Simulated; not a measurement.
in.yaml

```yaml
crystal:
  periodic: [false, false, false]
  atoms:
    - {symbol: Si, position_ang: [0.000000, 0.000000, 0.000000]}
    - {symbol: F, position_ang: [0.000000, 0.000000, 1.536400]}
basis:
  gaussian: {orbitals: x2c-TZVPPall, fitting: {mean_field: def2-universal-jkfit}, point_charges: [{charge: 1.00, position_ang: [3.118, -0.614, 0.176]}]}
total_charge: 1
correlation: {active_space: {ras: {orbitals: [5, 0, 62], electrons: 10, max_holes: 2, max_particles: 2}, fixed_orbitals: true}}
accuracy: high
```

```sh
$ dft run in.yaml --threads 1 --pin off --events-out ev --progress --plain --max-ram 2393MiB
```

Output:

```
205 factors; integrals over basis functions are off by at most 1.7e0 eV
mean field evaluation 1: about -10568.6589 eV, gradient 7.3e1 eV
mean field evaluation 2: about -10571.1669 eV, gradient 6.4e1 eV
mean field evaluation 4: about -10576.7342 eV, gradient 8.0e-1 eV
mean field -10576.73808635 eV, -388.6879555027 hartree, gradient 9.1e-9 eV, S^2 0.000000; 0 other end points of the search recorded, 0 dependent functions left out
reference -10576.73808635 eV, -388.6879555027 hartree; 11, 11 occupied and 62, 62 virtual orbitals, 205 factors
state -10585.16365987 eV, -388.9975896187 hartree
Total energy: -10585.16365987 eV, -388.9975896187 hartree
Relativity: scalar
```

Natural occupations: 1.9883 1.9748 1.9718 1.9712 1.9459 0.0291 0.0261 0.0197 0.0120 0.0114 0.0081 0.0055 0.0046 0.0046 0.0044 0.0044 0.0042 0.0017 0.0012 0.0012 0.0011 0.0011 0.0007 0.0006.

Ran on 1 thread of Arm Neoverse V1, shared host: 3.2 s wall, 0.25 GiB peak host memory.
